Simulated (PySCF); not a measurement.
# CH₈BP: core binding energies at several levels of theory, part 2 of 2

PySCF 2.14.0. Atoms count from 0. The steps go on from the part before.

**7. Core-electron binding energies: HF, X2C**

What the job is given:

```
{"job": {"kind": "xps", "xc": "HF"}, "charge": 0, "multiplicity": 1}
C     -1.408392     0.623617     0.027205
B     -0.402748    -0.596554     0.348054
P      1.408690    -0.147138    -0.212407
H     -2.417174     0.335448     0.366562
H     -1.158484     1.559488     0.554990
H     -1.496480     0.858067    -1.047034
H     -0.206926    -0.840340     1.535335
H     -0.577867    -1.627403    -0.295317
H      1.654521     0.142754    -1.579587
H      2.053617     0.972065     0.374926
H      2.396059    -1.137951     0.006026
```

Level: delta-SCF UKS HF, pcX-2 on the ionised atom, pcseg-1 elsewhere, spin-free X2C.

Output:

```text
ground state, core basis on atom 0 (C), 117 functions
  cycle   1  E = -408.60080670  |g| = 3.39e-01
  cycle   2  E = -408.64825244  |g| = 9.73e-02
  cycle   3  E = -408.65243461  |g| = 3.68e-02
  cycle   4  E = -408.65299633  |g| = 6.69e-03
  cycle   5  E = -408.65301945  |g| = 1.95e-03
  cycle   6  E = -408.65302185  |g| = 4.22e-04
  E(ground) = -408.65302185 Eh
hole in C 1s of atom 0
  cycle   1  E = -397.47393314  |g| = 1.49e+00
  cycle   2  E = -397.83811782  |g| = 7.49e-01
  cycle   3  E = -398.02355469  |g| = 9.73e-02
  cycle   4  E = -398.02755412  |g| = 1.98e-02
  cycle   5  E = -398.02815416  |g| = 1.19e-02
  cycle   6  E = -398.02851851  |g| = 3.73e-03
  cycle   7  E = -398.02855379  |g| = 9.33e-04
  cycle   8  E = -398.02855537  |g| = 3.13e-04
  E(ion) = -398.02855537 Eh   <S^2> = 0.7851   hole on atom = 1.000   binding energy = 289.106 eV
ground state, core basis on atom 1 (B), 117 functions
  cycle   1  E = -408.64857768  |g| = 2.30e-02
  cycle   2  E = -408.64864912  |g| = 3.67e-03
  cycle   3  E = -408.64865348  |g| = 1.30e-03
  cycle   4  E = -408.64865405  |g| = 2.71e-04
  E(ground) = -408.64865405 Eh
hole in B 1s of atom 1
  cycle   1  E = -401.11082119  |g| = 1.17e+00
  cycle   2  E = -401.41404749  |g| = 5.17e-01
  cycle   3  E = -401.53116499  |g| = 8.98e-02
  cycle   4  E = -401.53550271  |g| = 1.68e-02
  cycle   5  E = -401.53596492  |g| = 1.08e-02
  cycle   6  E = -401.53630545  |g| = 5.06e-03
  cycle   7  E = -401.53639740  |g| = 1.41e-03
  cycle   8  E = -401.53640307  |g| = 4.85e-04
  E(ion) = -401.53640307 Eh   <S^2> = 0.7871   hole on atom = 1.000   binding energy = 193.534 eV
ground state, core basis on atom 2 (P), 128 functions
  cycle   1  E = -408.75191389  |g| = 8.40e-02
  cycle   2  E = -408.75209945  |g| = 7.40e-03
  cycle   3  E = -408.75211003  |g| = 1.87e-03
  cycle   4  E = -408.75211138  |g| = 6.57e-04
  cycle   5  E = -408.75211166  |g| = 1.68e-04
  E(ground) = -408.75211166 Eh
hole in P 1s of atom 2
  cycle   1  E = -328.52910603  |g| = 4.68e+00
  cycle   2  E = -329.50387258  |g| = 1.07e+00
  cycle   3  E = -329.62761792  |g| = 1.10e-01
  cycle   4  E = -329.63143955  |g| = 2.04e-02
  cycle   5  E = -329.63168656  |g| = 5.66e-03
  cycle   6  E = -329.63173418  |g| = 2.85e-03
  cycle   7  E = -329.63175002  |g| = 1.63e-03
  cycle   8  E = -329.63175785  |g| = 7.50e-04
  cycle   9  E = -329.63175972  |g| = 2.20e-04
  E(ion) = -329.63175972 Eh   <S^2> = 0.7549   hole on atom = 1.000   binding energy = 2152.974 eV
hole in P 2p of atom 2
  cycle   1  E = -403.31364422  |g| = 1.34e+00
  cycle   2  E = -403.62780927  |g| = 4.71e-01
  cycle   3  E = -403.67418814  |g| = 3.22e-02
  cycle   4  E = -403.67483807  |g| = 1.17e-02
  cycle   5  E = -403.67497016  |g| = 5.23e-03
  cycle   6  E = -403.67501782  |g| = 2.63e-03
  cycle   7  E = -403.67503244  |g| = 1.43e-03
  cycle   8  E = -403.67503865  |g| = 5.61e-04
  cycle   9  E = -403.67503959  |g| = 1.39e-04
  E(ion) = -403.67503959 Eh   <S^2> = 0.7591   hole on atom = 1.002   binding energy = 138.154 eV
  2p3/2 = 137.889 eV   2p1/2 = 138.742 eV
```

It took 6 s on 1 thread of Arm Neoverse V1, shared host; peak memory 0.46 GiB.

Binding energies by hole, beside the orbital energy of the ground state; the difference holds orbital relaxation and, for a density functional, its self-interaction error:

| hole | stands for | environment | ΔSCF (eV; 2p as the shell's mean) | −ε (eV) | ⟨S²⟩ |
| --- | --- | --- | --- | --- | --- |
| C1s on C0 | C0 | methyl carbon bonded to B | 289.11 | 304.2 | 0.785 |
| B1s on B1 | B1 | boron bonded to C, P, 2 H | 193.53 | 205.1 | 0.787 |
| P1s on P2 | P2 | phosphorus bonded to B, 3 H | 2152.97 | 2183.0 | 0.755 |
| P2p on P2 | P2 | phosphorus bonded to B, 3 H | 138.17 | 148.0 | 0.759 |

With the spin-orbit splitting: P2 2p3/2 137.89, 2p1/2 138.74 eV. The table gives each 2p level as the mean over the whole 2p shell (two parts 2p3/2, one part 2p1/2), which differs a little from the single hole in the log.

**8. Core-electron binding energies: SCAN, X2C**

Settings changed since step 7:

```diff
@@ -1,2 +1,2 @@
-{"job": {"kind": "xps", "xc": "HF"}, "charge": 0, "multiplicity": 1}
+{"job": {"kind": "xps", "basis": "pcX-1"}, "charge": 0, "multiplicity": 1}
 C     -1.408392     0.623617     0.027205
```

With the program's defaults for keys left out, this is: delta-SCF UKS SCAN, pcX-1 on the ionised atom, pcseg-1 elsewhere, spin-free X2C.

Output:

```text
ground state, core basis on atom 0 (C), 96 functions
  cycle   1  E = -409.72159714  |g| = 4.96e-01
  cycle   2  E = -409.60548207  |g| = 7.78e-01
  cycle   3  E = -409.80413152  |g| = 3.86e-02
  cycle   4  E = -409.80439604  |g| = 2.46e-02
  cycle   5  E = -409.80459855  |g| = 5.62e-03
  cycle   6  E = -409.80460648  |g| = 1.48e-03
  cycle   7  E = -409.80460830  |g| = 3.70e-04
  E(ground) = -409.82865531 Eh
hole in C 1s of atom 0
  cycle   1  E = -398.61250625  |g| = 1.50e+00
  cycle   2  E = -398.13192377  |g| = 1.66e+00
  cycle   3  E = -399.13824417  |g| = 2.95e-01
  cycle   4  E = -399.17131828  |g| = 4.13e-02
  cycle   5  E = -399.17201029  |g| = 1.84e-02
  cycle   6  E = -399.17222317  |g| = 4.25e-03
  cycle   7  E = -399.17223681  |g| = 1.86e-03
  cycle   8  E = -399.17223922  |g| = 7.51e-04
  cycle   9  E = -399.17223972  |g| = 2.62e-04
  E(ion) = -399.19498206 Eh   <S^2> = 0.7667   hole on atom = 1.000   binding energy = 289.357 eV
ground state, core basis on atom 1 (B), 96 functions
  cycle   1  E = -409.80327752  |g| = 3.57e-02
  cycle   2  E = -409.80299578  |g| = 4.33e-02
  cycle   3  E = -409.80353560  |g| = 4.93e-03
  cycle   4  E = -409.80354166  |g| = 1.03e-03
  cycle   5  E = -409.80354307  |g| = 2.84e-04
  E(ground) = -409.82840877 Eh
hole in B 1s of atom 1
  cycle   1  E = -402.25765380  |g| = 1.17e+00
  cycle   2  E = -401.68084242  |g| = 1.45e+00
  cycle   3  E = -402.63841060  |g| = 2.59e-01
  cycle   4  E = -402.67660863  |g| = 6.52e-02
  cycle   5  E = -402.67888227  |g| = 1.63e-02
  cycle   6  E = -402.67899170  |g| = 9.07e-03
  cycle   7  E = -402.67905802  |g| = 2.66e-03
  cycle   8  E = -402.67906448  |g| = 1.50e-03
  cycle   9  E = -402.67906688  |g| = 8.13e-04
  cycle  10  E = -402.67906758  |g| = 1.34e-04
  E(ion) = -402.70554959 Eh   <S^2> = 0.7735   hole on atom = 1.000   binding energy = 193.823 eV
ground state, core basis on atom 2 (P), 108 functions
  cycle   1  E = -409.92111184  |g| = 2.13e-01
  cycle   2  E = -409.92114051  |g| = 3.05e-02
  cycle   3  E = -409.92109392  |g| = 3.50e-02
  cycle   4  E = -409.92144070  |g| = 2.93e-03
  cycle   5  E = -409.92144073  |g| = 1.69e-03
  cycle   6  E = -409.92144185  |g| = 9.55e-05
  E(ground) = -409.91421380 Eh
hole in P 1s of atom 2
  cycle   1  E = -329.70637960  |g| = 4.71e+00
  cycle   2  E = -329.16929497  |g| = 2.39e+00
  cycle   3  E = -329.95504770  |g| = 1.15e+00
  cycle   4  E = -330.80388237  |g| = 2.55e-01
  cycle   5  E = -330.83239866  |g| = 1.22e-01
  cycle   6  E = -330.84040735  |g| = 3.37e-02
  cycle   7  E = -330.84105739  |g| = 7.22e-03
  cycle   8  E = -330.84109917  |g| = 1.51e-03
  cycle   9  E = -330.84110076  |g| = 8.05e-04
  cycle  10  E = -330.84110090  |g| = 1.80e-04
  E(ion) = -330.83545924 Eh   <S^2> = 0.7519   hole on atom = 1.000   binding energy = 2151.843 eV
hole in P 2p of atom 2
  cycle   1  E = -404.44089467  |g| = 1.38e+00
  cycle   2  E = -403.92110273  |g| = 1.42e+00
  cycle   3  E = -404.69140083  |g| = 4.12e-01
  cycle   4  E = -404.80822927  |g| = 1.36e-01
  cycle   5  E = -404.81693450  |g| = 5.85e-02
  cycle   6  E = -404.81895475  |g| = 1.06e-02
  cycle   7  E = -404.81901949  |g| = 4.33e-03
  cycle   8  E = -404.81903170  |g| = 1.36e-03
  cycle   9  E = -404.81903233  |g| = 5.12e-04
  cycle  10  E = -404.81903346  |g| = 1.83e-04
  E(ion) = -404.82197607 Eh   <S^2> = 0.7529   hole on atom = 1.002   binding energy = 138.567 eV
  2p3/2 = 138.348 eV   2p1/2 = 139.236 eV
```

Run time: 11 s. Hardware: 1 thread of Arm Neoverse V1, shared host; peak memory 0.46 GiB.

The holes in one table. −ε is the ground-state orbital energy:

| hole | stands for | environment | ΔSCF (eV; 2p as the shell's mean) | −ε (eV) | ⟨S²⟩ |
| --- | --- | --- | --- | --- | --- |
| C1s on C0 | C0 | methyl carbon bonded to B | 289.36 | 272.2 | 0.767 |
| B1s on B1 | B1 | boron bonded to C, P, 2 H | 193.82 | 178.4 | 0.774 |
| P1s on P2 | P2 | phosphorus bonded to B, 3 H | 2151.84 | 2094.3 | 0.752 |
| P2p on P2 | P2 | phosphorus bonded to B, 3 H | 138.64 | 127.3 | 0.753 |

With the spin-orbit splitting: P2 2p3/2 138.35, 2p1/2 139.24 eV. The table gives each 2p level as the mean over the whole 2p shell (two parts 2p3/2, one part 2p1/2), which differs a little from the single hole in the log.

**9. Core holes by ΔSCF: SCAN, X2C**

Settings changed since step 8:

```diff
@@ -1,2 +1,2 @@
-{"job": {"kind": "xps", "basis": "pcX-1"}, "charge": 0, "multiplicity": 1}
+{"job": {"kind": "xps", "basis": "def2-TZVP"}, "charge": 0, "multiplicity": 1}
 C     -1.408392     0.623617     0.027205
```

With the program's defaults for keys left out, this is: delta-SCF UKS SCAN, def2-TZVP on the ionised atom, pcseg-1 elsewhere, spin-free X2C.

Output:

```text
ground state, core basis on atom 0 (C), 103 functions
  cycle   1  E = -409.73506158  |g| = 5.07e-01
  cycle   2  E = -409.60407008  |g| = 8.12e-01
  cycle   3  E = -409.82104943  |g| = 3.93e-02
  cycle   4  E = -409.82136465  |g| = 2.41e-02
  cycle   5  E = -409.82155705  |g| = 6.03e-03
  cycle   6  E = -409.82156831  |g| = 1.52e-03
  cycle   7  E = -409.82156877  |g| = 4.25e-04
  E(ground) = -409.84594881 Eh
hole in C 1s of atom 0
  cycle   1  E = -398.62756233  |g| = 1.46e+00
  cycle   2  E = -398.17687252  |g| = 1.53e+00
  cycle   3  E = -399.12523676  |g| = 3.35e-01
  cycle   4  E = -399.17351276  |g| = 4.22e-02
  cycle   5  E = -399.17440535  |g| = 1.75e-02
  cycle   6  E = -399.17459435  |g| = 4.39e-03
  cycle   7  E = -399.17460930  |g| = 1.96e-03
  cycle   8  E = -399.17461466  |g| = 7.28e-04
  cycle   9  E = -399.17461334  |g| = 2.67e-04
  E(ion) = -399.19735833 Eh   <S^2> = 0.7655   hole on atom = 1.000   binding energy = 289.763 eV
ground state, core basis on atom 1 (B), 103 functions
  cycle   1  E = -409.81630382  |g| = 3.05e-02
  cycle   2  E = -409.81614603  |g| = 3.42e-02
  cycle   3  E = -409.81650006  |g| = 5.27e-03
  cycle   4  E = -409.81650963  |g| = 1.35e-03
  cycle   5  E = -409.81650847  |g| = 2.35e-04
  E(ground) = -409.84129501 Eh
hole in B 1s of atom 1
  cycle   1  E = -402.26729176  |g| = 1.15e+00
  cycle   2  E = -401.72706131  |g| = 1.33e+00
  cycle   3  E = -402.62108412  |g| = 2.98e-01
  cycle   4  E = -402.67561162  |g| = 5.61e-02
  cycle   5  E = -402.67730997  |g| = 1.76e-02
  cycle   6  E = -402.67749944  |g| = 6.86e-03
  cycle   7  E = -402.67754346  |g| = 2.78e-03
  cycle   8  E = -402.67755417  |g| = 1.59e-03
  cycle   9  E = -402.67755750  |g| = 7.43e-04
  cycle  10  E = -402.67755875  |g| = 9.98e-05
  E(ion) = -402.70457593 Eh   <S^2> = 0.7707   hole on atom = 1.000   binding energy = 194.200 eV
ground state, core basis on atom 2 (P), 105 functions
  cycle   1  E = -409.84397873  |g| = 2.54e-02
  cycle   2  E = -409.84390883  |g| = 2.75e-02
  cycle   3  E = -409.84416962  |g| = 4.04e-03
  cycle   4  E = -409.84417109  |g| = 1.32e-03
  cycle   5  E = -409.84417174  |g| = 2.44e-04
  E(ground) = -409.83848095 Eh
hole in P 1s of atom 2
  cycle   1  E = -329.61050069  |g| = 3.19e+00
  cycle   2  E = -328.34283173  |g| = 2.30e+00
  cycle   3  E = -329.64799297  |g| = 1.15e+00
  cycle   4  E = -330.59606822  |g| = 1.97e-01
  cycle   5  E = -330.60772257  |g| = 1.30e-01
  cycle   6  E = -330.61821620  |g| = 2.87e-02
  cycle   7  E = -330.61878102  |g| = 6.14e-03
  cycle   8  E = -330.61880543  |g| = 2.06e-03
  cycle   9  E = -330.61880870  |g| = 7.83e-04
  cycle  10  E = -330.61880976  |g| = 2.28e-04
  E(ion) = -330.61475739 Eh   <S^2> = 0.7518   hole on atom = 1.000   binding energy = 2155.787 eV
hole in P 2p of atom 2
  cycle   1  E = -404.36292633  |g| = 1.33e+00
  cycle   2  E = -403.38833946  |g| = 1.62e+00
  cycle   3  E = -404.54640705  |g| = 5.00e-01
  cycle   4  E = -404.72071648  |g| = 1.64e-01
  cycle   5  E = -404.73378223  |g| = 7.04e-02
  cycle   6  E = -404.73682619  |g| = 1.21e-02
  cycle   7  E = -404.73691649  |g| = 4.55e-03
  cycle   8  E = -404.73693029  |g| = 1.64e-03
  cycle   9  E = -404.73693367  |g| = 5.91e-04
  cycle  10  E = -404.73693311  |g| = 2.34e-04
  E(ion) = -404.74263998 Eh   <S^2> = 0.7530   hole on atom = 1.002   binding energy = 138.665 eV
  2p3/2 = 138.458 eV   2p1/2 = 139.334 eV
```

It took 13 s on 1 thread of Arm Neoverse V1, shared host; peak memory 0.46 GiB.

Binding energies by hole, beside the orbital energy of the ground state; the difference holds orbital relaxation and, for a density functional, its self-interaction error:

| hole | stands for | environment | ΔSCF (eV; 2p as the shell's mean) | −ε (eV) | ⟨S²⟩ |
| --- | --- | --- | --- | --- | --- |
| C1s on C0 | C0 | methyl carbon bonded to B | 289.76 | 272.2 | 0.766 |
| B1s on B1 | B1 | boron bonded to C, P, 2 H | 194.20 | 178.5 | 0.771 |
| P1s on P2 | P2 | phosphorus bonded to B, 3 H | 2155.79 | 2095.3 | 0.752 |
| P2p on P2 | P2 | phosphorus bonded to B, 3 H | 138.75 | 127.3 | 0.753 |

With the spin-orbit splitting: P2 2p3/2 138.46, 2p1/2 139.33 eV. The table gives each 2p level as the mean over the whole 2p shell (two parts 2p3/2, one part 2p1/2), which differs a little from the single hole in the log.

**10. X-ray photoelectron lines: SCAN, non-relativistic**

Settings changed since step 9:

```diff
@@ -1,2 +1,2 @@
-{"job": {"kind": "xps", "basis": "def2-TZVP"}, "charge": 0, "multiplicity": 1}
+{"job": {"kind": "xps", "x2c": false}, "charge": 0, "multiplicity": 1}
 C     -1.408392     0.623617     0.027205
```

Level: delta-SCF UKS SCAN, pcX-2 on the ionised atom, pcseg-1 elsewhere, non-relativistic.

Output:

```text
ground state, core basis on atom 0 (C), 117 functions
  cycle   1  E = -408.97598373  |g| = 5.10e-01
  cycle   2  E = -408.84458306  |g| = 8.16e-01
  cycle   3  E = -409.06179890  |g| = 4.12e-02
  cycle   4  E = -409.06209992  |g| = 2.49e-02
  cycle   5  E = -409.06230097  |g| = 6.70e-03
  cycle   6  E = -409.06231476  |g| = 1.77e-03
  cycle   7  E = -409.06231498  |g| = 4.44e-04
  E(ground) = -409.08660898 Eh
hole in C 1s of atom 0
  cycle   1  E = -397.87055871  |g| = 1.50e+00
  cycle   2  E = -397.37260891  |g| = 1.69e+00
  cycle   3  E = -398.40131100  |g| = 2.88e-01
  cycle   4  E = -398.43267261  |g| = 4.92e-02
  cycle   5  E = -398.43349796  |g| = 1.81e-02
  cycle   6  E = -398.43366809  |g| = 6.97e-03
  cycle   7  E = -398.43370161  |g| = 2.18e-03
  cycle   8  E = -398.43370454  |g| = 8.36e-04
  cycle   9  E = -398.43370634  |g| = 3.48e-04
  E(ion) = -398.45671514 Eh   <S^2> = 0.7671   hole on atom = 1.000   binding energy = 289.254 eV
ground state, core basis on atom 1 (B), 117 functions
  cycle   1  E = -409.05587548  |g| = 4.04e-02
  cycle   2  E = -409.05572478  |g| = 3.24e-02
  cycle   3  E = -409.05600487  |g| = 1.25e-02
  cycle   4  E = -409.05605248  |g| = 1.86e-03
  cycle   5  E = -409.05605376  |g| = 3.84e-04
  E(ground) = -409.08157745 Eh
hole in B 1s of atom 1
  cycle   1  E = -401.50958775  |g| = 1.18e+00
  cycle   2  E = -400.90429844  |g| = 1.49e+00
  cycle   3  E = -401.89466375  |g| = 2.56e-01
  cycle   4  E = -401.93089679  |g| = 6.50e-02
  cycle   5  E = -401.93313221  |g| = 1.66e-02
  cycle   6  E = -401.93325873  |g| = 8.87e-03
  cycle   7  E = -401.93332179  |g| = 2.55e-03
  cycle   8  E = -401.93332840  |g| = 1.49e-03
  cycle   9  E = -401.93333026  |g| = 8.52e-04
  cycle  10  E = -401.93333077  |g| = 1.53e-04
  E(ion) = -401.96016626 Eh   <S^2> = 0.7741   hole on atom = 1.000   binding energy = 193.783 eV
ground state, core basis on atom 2 (P), 128 functions
  cycle   1  E = -409.09566415  |g| = 4.29e-02
  cycle   2  E = -409.09556964  |g| = 3.91e-02
  cycle   3  E = -409.09590003  |g| = 5.78e-03
  cycle   4  E = -409.09591040  |g| = 2.06e-03
  cycle   5  E = -409.09591124  |g| = 4.94e-04
  E(ground) = -409.09055635 Eh
hole in P 1s of atom 2
  cycle   1  E = -329.10599708  |g| = 4.68e+00
  cycle   2  E = -327.89498248  |g| = 2.64e+00
  cycle   3  E = -328.89010790  |g| = 1.38e+00
  cycle   4  E = -330.19295230  |g| = 2.80e-01
  cycle   5  E = -330.22144993  |g| = 1.50e-01
  cycle   6  E = -330.23384110  |g| = 4.40e-02
  cycle   7  E = -330.23494935  |g| = 1.11e-02
  cycle   8  E = -330.23503933  |g| = 2.52e-03
  cycle   9  E = -330.23504278  |g| = 1.18e-03
  cycle  10  E = -330.23504325  |g| = 2.61e-04
  E(ion) = -330.22988896 Eh   <S^2> = 0.7520   hole on atom = 1.000   binding energy = 2145.908 eV
hole in P 2p of atom 2
  cycle   1  E = -403.61883328  |g| = 1.38e+00
  cycle   2  E = -402.67682205  |g| = 1.68e+00
  cycle   3  E = -403.82051860  |g| = 4.91e-01
  cycle   4  E = -403.98246935  |g| = 1.70e-01
  cycle   5  E = -403.99578958  |g| = 7.44e-02
  cycle   6  E = -403.99897712  |g| = 1.44e-02
  cycle   7  E = -403.99908665  |g| = 6.23e-03
  cycle   8  E = -403.99911061  |g| = 1.73e-03
  cycle   9  E = -403.99911364  |g| = 6.55e-04
  cycle  10  E = -403.99911422  |g| = 2.58e-04
  E(ion) = -404.00400475 Eh   <S^2> = 0.7533   hole on atom = 1.002   binding energy = 138.412 eV
  2p3/2 = 138.200 eV   2p1/2 = 139.082 eV
```

Run time: 14 s. Hardware: 1 thread of Arm Neoverse V1, shared host; peak memory 0.46 GiB.

The holes in one table. −ε is the ground-state orbital energy:

| hole | stands for | environment | ΔSCF (eV; 2p as the shell's mean) | −ε (eV) | ⟨S²⟩ |
| --- | --- | --- | --- | --- | --- |
| C1s on C0 | C0 | methyl carbon bonded to B | 289.25 | 272.2 | 0.767 |
| B1s on B1 | B1 | boron bonded to C, P, 2 H | 193.78 | 178.4 | 0.774 |
| P1s on P2 | P2 | phosphorus bonded to B, 3 H | 2145.91 | 2088.6 | 0.752 |
| P2p on P2 | P2 | phosphorus bonded to B, 3 H | 138.49 | 127.3 | 0.753 |

With the spin-orbit splitting: P2 2p3/2 138.20, 2p1/2 139.08 eV. The table gives each 2p level as the mean over the whole 2p shell (two parts 2p3/2, one part 2p1/2), which differs a little from the single hole in the log.

**11. Outcome**

This closing draws on all 2 parts.

```
                                          quantity                  value
                                       point group                     Cs
              rotational constants (main isotopes)  22.15, 4.51, 4.11 GHz
                  C1s binding energies, SCAN/pcX-2           C0 289.36 eV
                  B1s binding energies, SCAN/pcX-2           B1 193.83 eV
                  P1s binding energies, SCAN/pcX-2          P2 2151.76 eV
                  P2p binding energies, SCAN/pcX-2           P2 138.45 eV
                 C1s binding energies, B3LYP/pcX-2           C0 289.44 eV
                 B1s binding energies, B3LYP/pcX-2           B1 194.08 eV
                 P1s binding energies, B3LYP/pcX-2          P2 2150.08 eV
                 P2p binding energies, B3LYP/pcX-2           P2 138.32 eV
                  C1s binding energies, PBE0/pcX-2           C0 288.88 eV
                  B1s binding energies, PBE0/pcX-2           B1 193.40 eV
                  P1s binding energies, PBE0/pcX-2          P2 2149.33 eV
                  P2p binding energies, PBE0/pcX-2           P2 138.05 eV
                   C1s binding energies, PBE/pcX-2           C0 288.57 eV
                   B1s binding energies, PBE/pcX-2           B1 193.13 eV
                   P1s binding energies, PBE/pcX-2          P2 2147.97 eV
                   P2p binding energies, PBE/pcX-2           P2 137.58 eV
                    C1s binding energies, HF/pcX-2           C0 289.11 eV
                    B1s binding energies, HF/pcX-2           B1 193.53 eV
                    P1s binding energies, HF/pcX-2          P2 2152.97 eV
                    P2p binding energies, HF/pcX-2           P2 138.17 eV
                  C1s binding energies, SCAN/pcX-1           C0 289.36 eV
                  B1s binding energies, SCAN/pcX-1           B1 193.82 eV
                  P1s binding energies, SCAN/pcX-1          P2 2151.84 eV
                  P2p binding energies, SCAN/pcX-1           P2 138.64 eV
              C1s binding energies, SCAN/def2-TZVP           C0 289.76 eV
              B1s binding energies, SCAN/def2-TZVP           B1 194.20 eV
              P1s binding energies, SCAN/def2-TZVP          P2 2155.79 eV
              P2p binding energies, SCAN/def2-TZVP           P2 138.75 eV
C1s binding energies, SCAN/pcX-2, non-relativistic           C0 289.25 eV
B1s binding energies, SCAN/pcX-2, non-relativistic           B1 193.78 eV
P1s binding energies, SCAN/pcX-2, non-relativistic          P2 2145.91 eV
P2p binding energies, SCAN/pcX-2, non-relativistic           P2 138.49 eV
```

What this shows: Single values in the summary come from the first run of each kind that ended normally (SCAN/pcX-2), which need not be the best level. Over 6 steps the energy fell by 0.166 eV; of the close pairs, P2–H8 changed most, 1.362 to 1.419 Å.
